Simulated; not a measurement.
Al2CdS4 (I-4, No. 82) was calculated with HSE06 (plane waves, PAW).

Run with plane-wave cutoff 460 eV, 6×6×6 k mesh, Fermi–Dirac smearing 0.01 eV, scalar-relativistic PAW data made under PBE.

Cell (relaxed at this level):

```
Al2CdS4
1.0
   -2.80291     2.80291     5.09631
    2.80291    -2.80291     5.09631
    2.80291     2.80291    -5.09631
Al Cd S
2 1 4
Direct
  0.50000   0.50000   0.00000
  0.25000   0.75000   0.50000
  0.00000   0.00000   0.00000
  0.39571   0.85204   0.98134
  0.87070   0.41437   0.01866
  0.14796   0.12930   0.54367
  0.58563   0.60429   0.45633
```

Question: Estimate the band gap and smallest direct gap on the k points sampled that the calculation returns.

Answer: 
- band gap: 3.92 eV
- smallest direct gap on the k points sampled: 3.98 eV

Spin–orbit coupling is not included.
